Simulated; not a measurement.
Consider the formal loss of a carbene: `NCCCF` → `[CH]F` + `CCN`.

Computed with an electronic-structure code on PBE0-D4/def2-TZVP structures; ΔE is electronic, products minus reactants. CCSD(T)/CBS adds triple-zeta CCSD(T) − MP2 to the extrapolated MP2 energy (def2 sets, frozen cores). This one scheme is used for every species. Functionals use def2-TZVPP. B3LYP here is the variant with VWN-RPA as its local correlation; programs differ in this. One conformer a species, not always the lowest.

`NCCCF`:

Cartesian coordinates in Å:
```
N -0.880 0.093 1.858
C 0.061 0.403 0.795
C -0.305 -0.354 -0.469
C 0.614 -0.017 -1.615
F 0.269 -0.750 -2.738
H -0.828 -0.890 2.100
H -0.658 0.614 2.697
H 1.111 0.186 1.054
H 0.004 1.479 0.601
H -0.254 -1.433 -0.284
H -1.338 -0.122 -0.743
H 1.656 -0.252 -1.377
H 0.547 1.043 -1.880
```

`[CH]F`:

Z-matrix (Å, degrees):
```
C
F 1 1.301
H 1 1.126 2 102.3
```

`CCN`:

```xyz
10

C     0.086    0.742    0.770
C     0.475   -0.431   -0.117
N    -0.508   -0.823   -1.114
H     0.873    0.976    1.492
H    -0.828    0.522    1.331
H    -0.098    1.640    0.173
H     0.687   -1.307    0.504
H     1.408   -0.202   -0.641
H    -0.712   -0.045   -1.731
H    -1.383   -1.072   -0.667
```

```tsv
level	ΔE (kJ/mol)	difference from CCSD(T)/CBS
LDA (SPW92)	436.0	64.6
B3LYP-D4	367.3	-4.1
r2SCANh-D4	392.0	20.6
CAM-B3LYP-D4	377.8	6.4
ωB97X-V	376.7	5.3
ωB97M-V	368.3	-3.1
B3LYP	357.9	-13.5
r2SCANh	390.1	18.7
BHLYP	368.6	-2.8
RPA@PBE/def2-TZVPP	340.3	-31.1
HF/def2-SVP	342.6	-28.8
HF/def2-TZVPP	329.0	-42.4
CCSD/def2-TZVPP	363.4	-8.0
CCSD(T)/def2-TZVPP	365.2	-6.2
HF/def2-QZVPP	328.7	-42.7
CCSD/CBS(def2)	369.6	-1.8
CCSD(T)/CBS	371.4	0
```

(1) What do rigid-rotor, harmonic-oscillator terms from PBE0-D4/def2-TZVP frequencies (298.15 K, 1 bar) make of the CCSD(T)/CBS value? (Best estimate.)

Largest T1 diagnostic among the species: 0.018.

Results:

(1) The program gave: ΔZPE = -24.6 kJ/mol, ΔH = +351.7 kJ/mol, ΔS = 168 J/(mol·K), ΔG = +301.7 kJ/mol.

From r2SCAN to r2SCAN0 (25 % exact exchange), in def2-TZVPP and without D4, ΔE moves by +6.4 kJ/mol. At CCSD(T), def2-SVP lies −4.0 kJ/mol from the extrapolated value and def2-TZVPP −6.2 kJ/mol.

CCSD(T)/CBS has its own doubt, a few kJ/mol and more with outer-core shells, so smaller differences from it don't rank the levels.

Wall-clock times of runs on species here (3 to 13 atoms): CCSD(T)/def2-SVP single point (3 runs), 0.46 to 3.3 s each; CAM-B3LYP-D4/def2-TZVPP single point (3 runs), 0.7 to 1.9 s each; wB97X-V/def2-TZVPP single point (3 runs), 1.5 to 3.6 s each; wB97M-V/def2-TZVPP single point (3 runs), 1.8 to 5.5 s each; MP2/def2-QZVPP single point (2 runs), 8.5 to 16 s each; PBE0-D4/def2-TZVP vibrational analysis (3 runs), 5.5 to 90 s each. They ran on 2 to 4 threads of Intel Xeon Platinum 8581C (where recorded). Some hosts were shared, so the times are rough. The program was a development build.
